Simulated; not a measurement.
The gradient vanishes at this geometry of formaldehyde.

```xyz
4

C     -0.0549     0.0118    -0.2179
O      1.1955    -0.2214     0.0564
H     -0.7377    -0.8007     0.0742
H     -0.4029     1.0105     0.0874
```
Charge 0, spin multiplicity 3.

Task: A frequency calculation with r2SCAN/def2-TZVP, unrestricted follows. What does it show?

Result: Minimum. Modes (cm⁻¹): 739, 858, 1273, 1293, 2927, 3022. At this level the state lies 262.9 kJ/mol above the end found at multiplicity 1. At this point <S²> = 2.01.
